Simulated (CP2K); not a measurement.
**CHF2N (SMILES N=C(F)F): GFN2-xTB**

Aim: the energy change on altering one bond length of CHF2N at GFN2-xTB, from 2 runs. 

The results are computed with CP2K 2026.2.

3 further runs of the same task are left out: 1 that didn't finish, 2 set aside as unsound or not needed.

### Step 1. The system as given

CHF2N has 5 atoms, charge 0, and is taken as a singlet. SMILES: `N=C(F)F`. The coordinates come from a GFN2-xTB relaxation.

Bond lengths: N1–C2 1.225 Å, C2–F3 1.306 Å, C2–F4 1.338 Å, N1–H5 1.010 Å. Angles: N1–C2–F3 123.5°, N1–C2–F4 128.7°, F3–C2–F4 107.8°, C2–N1–H5 117.9°.

### Step 2. Energy and forces at GFN2-xTB

Input file qs.inp:

```
&FORCE_EVAL
 METHOD Quickstep
 &DFT
  CHARGE 0
  MULTIPLICITY 1
  &QS
   METHOD XTB
   EPS_DEFAULT 1.0E-10
   &XTB
    GFN_TYPE TBLITE
    &TBLITE
     METHOD GFN2
    &END TBLITE
    CHECK_ATOMIC_CHARGES F
   &END XTB
  &END QS
  ! isolated system
  &POISSON
   PERIODIC NONE
   POISSON_SOLVER ANALYTIC
  &END POISSON
  ! self-consistent field
  &SCF
   SCF_GUESS ATOMIC
   EPS_SCF 1.0E-06
   MAX_SCF 150
   ADDED_MOS 4
   &DIAGONALIZATION
    ALGORITHM STANDARD
   &END DIAGONALIZATION
   &MIXING
    METHOD DIRECT_P_MIXING
    ALPHA 0.4
   &END MIXING
  &END SCF
  &PRINT
   &MOMENTS
    PERIODIC F
    REFERENCE COM
    MAX_MOMENT 1
   &END MOMENTS
   &MO ON
    ENERGIES T
    OCCUPATION_NUMBERS T
    NDIGITS 6
    &EACH
     QS_SCF 0
    &END EACH
    ADD_LAST NUMERIC
   &END MO
   &HIRSHFELD OFF
   &END HIRSHFELD
  &END PRINT
 &END DFT
 &SUBSYS
  &CELL
   ABC [angstrom] 13.2 14.5 13.8
   PERIODIC NONE
  &END CELL
  &COORD
   N      0.097160     0.958450     0.084410
   C      0.095300    -0.264940     0.155700
   F      0.707370    -0.932480     1.096540
   F     -0.493900    -1.148890    -0.657270
   H     -0.405920     1.387850    -0.679380
  &END COORD
  &TOPOLOGY
   &CENTER_COORDINATES
   &END CENTER_COORDINATES
  &END TOPOLOGY
 &END SUBSYS
 ! extra output
 &PRINT
  &FORCES ON
  &END FORCES
 &END PRINT
&END FORCE_EVAL

&GLOBAL
 PROJECT_NAME qs
 RUN_TYPE ENERGY_FORCE
 PRINT_LEVEL MEDIUM
&END GLOBAL
```

The run is started by

```
$ OMP_NUM_THREADS=1 cp2k.psmp -i qs.inp > qs.out 2>&1
```

The log of the run:

```text
CP2K| version string:                                       CP2K version 2026.2
[...]
 GLOBAL| Method name                                                        CP2K
[...]
 GLOBAL| Run type                                                   ENERGY_FORCE
[...]
                             - Atoms:                                          5
[...]
                             - Spherical basis functions:                     17
[...]
 Number of electrons:                                                         24
[...]
  *** SCF run converged in    13 steps ***
[...]
  Fermi energy:                                                -0.30763951916567
[...]
 TB_DIPOLE| Moment [Debye]         -0.39073350       1.13122560      -0.64126617
 TB_DIPOLE| Derivative [a.u.]       0.00000000       0.00000000       0.00000000
[...]
 ENERGY| Total FORCE_EVAL ( QS ) energy [hartree]            -15.015015952918352
 FORCES| Atomic forces [hartree/bohr]
 FORCES|   Atom     x               y               z               |f|
 FORCES|      1  1.08350009E-04  2.50065048E-05  2.62434295E-04   2.85020717E-04
 FORCES|      2 -1.84624863E-04 -1.15619217E-04 -2.28878734E-04   3.15974078E-04
 FORCES|      3  2.07925021E-04  2.78253447E-04  2.27042592E-04   4.14977269E-04
 FORCES|      4 -2.00452128E-04 -2.30202354E-04 -2.65234498E-04   4.04380412E-04
 FORCES|      5  6.88019598E-05  4.25616191E-05  4.63634510E-06   8.10351577E-05
 FORCES| Sum     1.73336822E-17  2.77284706E-17 -1.38815148E-16
 FORCES| Total atomic force                                       1.42614760E-16
[...]
```

It took 0.26 s on 1 thread of Arm Neoverse V1, shared host.

### Step 3. The distorted shape, same level

Input file qs.inp:

```
&GLOBAL
    PROJECT_NAME qs
    RUN_TYPE ENERGY_FORCE
    PRINT_LEVEL MEDIUM
&END GLOBAL
&FORCE_EVAL
    METHOD Quickstep
    &DFT
        &QS
            METHOD XTB
            EPS_DEFAULT 1.0E-10
            &XTB
                GFN_TYPE TBLITE
                &TBLITE
                    METHOD GFN2
                &END TBLITE
                CHECK_ATOMIC_CHARGES F
            &END XTB
        &END QS
        &POISSON
            PERIODIC NONE
            POISSON_SOLVER ANALYTIC
        &END POISSON
        ! self-consistent field
        &SCF
            SCF_GUESS ATOMIC
            EPS_SCF 1.0E-06
            MAX_SCF 150
            ADDED_MOS 4
            &DIAGONALIZATION
                ALGORITHM STANDARD
            &END DIAGONALIZATION
            &MIXING
                METHOD DIRECT_P_MIXING
                ALPHA 0.4
            &END MIXING
        &END SCF
        ! extra output
        &PRINT
            &MOMENTS
                PERIODIC F
                REFERENCE COM
                MAX_MOMENT 1
            &END MOMENTS
            &MO ON
                ENERGIES T
                OCCUPATION_NUMBERS T
                NDIGITS 6
                &EACH
                    QS_SCF 0
                &END EACH
                ADD_LAST NUMERIC
            &END MO
            &HIRSHFELD OFF
            &END HIRSHFELD
        &END PRINT
    &END DFT
    &SUBSYS
        ! vacuum box
        &CELL
            ABC 13.3 14.5 13.9
            PERIODIC NONE
        &END CELL
        &COORD
            N      0.035957     1.025200    -0.009668
            C      0.034097    -0.198190     0.061622
            F      0.707370    -0.932480     1.096540
            F     -0.555103    -1.082140    -0.751348
            H     -0.467123     1.454600    -0.773458
        &END COORD
        &TOPOLOGY
            &CENTER_COORDINATES
            &END CENTER_COORDINATES
        &END TOPOLOGY
    &END SUBSYS
    ! extra output
    &PRINT
        &FORCES ON
        &END FORCES
    &END PRINT
&END FORCE_EVAL
```

The run is started by

```
$ OMP_NUM_THREADS=1 cp2k.psmp qs.inp > qs.out
```

The log of the run:

```text
CP2K| version string:                                       CP2K version 2026.2
[...]
 GLOBAL| Method name                                                        CP2K
[...]
 GLOBAL| Run type                                                   ENERGY_FORCE
[...]
                             - Atoms:                                          5
[...]
                             - Spherical basis functions:                     17
[...]
 Number of electrons:                                                         24
[...]
  *** SCF run converged in    13 steps ***
[...]
  Fermi energy:                                                -0.32340021867580
[...]
 TB_DIPOLE| Moment [Debye]         -0.68572702       1.51495775      -1.09828800
 TB_DIPOLE| Derivative [a.u.]       0.00000000       0.00000000       0.00000000
[...]
 ENERGY| Total FORCE_EVAL ( QS ) energy [hartree]            -15.005351764848214
 FORCES| Atomic forces [hartree/bohr]
 FORCES|   Atom     x               y               z               |f|
 FORCES|      1  4.89909892E-03 -1.12490935E-02  7.98170602E-03   1.46373121E-02
 FORCES|      2  1.82831901E-02 -2.74744585E-02  2.85926105E-02   4.36652984E-02
 FORCES|      3 -3.13693637E-02  3.49864738E-02 -4.83173451E-02   6.73992297E-02
 FORCES|      4  8.37219653E-03  3.86770079E-03  1.20933186E-02   1.52085877E-02
 FORCES|      5 -1.85121838E-04 -1.30622623E-04 -3.50290080E-04   4.17175628E-04
 FORCES| Sum    -2.69695290E-17 -2.60154311E-16  1.02999206E-17
 FORCES| Total atomic force                                       2.61751236E-16
[...]
```

It took 0.26 s on 1 thread of Arm Neoverse V1, shared host.

### Step 4. What came out

At GFN2-xTB:

| quantity | value |
| --- | --- |
| first shape: total energy | -15.01502 Eh |
| first shape: dipole moment (from atomic charges alone) | 1.36 D |
| first shape: HOMO energy | -12.60 eV |
| first shape: LUMO energy | -7.48 eV |
| first shape: HOMO–LUMO gap | 5.12 eV |
| first shape: largest force on an atom | 0.021 eV/Å |
| distorted shape: total energy | -15.00535 Eh |
| distorted shape: dipole moment (from atomic charges alone) | 1.99 D |
| distorted shape: HOMO energy | -12.82 eV |
| distorted shape: LUMO energy | -7.90 eV |
| distorted shape: HOMO–LUMO gap | 4.91 eV |
| distorted shape: largest force on an atom | 3.466 eV/Å |
| energy change with the C2–F3 bond stretched from 1.306 to 1.437 Å | 0.263 eV |

With the C2–F3 bond stretched from 1.306 to 1.437 Å the energy rises by 0.26 eV (6.1 kcal/mol). The dipole (first shape) comes from point charges on the atoms alone, without atomic dipoles, so it is partial. The dipole (distorted shape) comes from point charges on the atoms alone, without atomic dipoles, so it is partial.
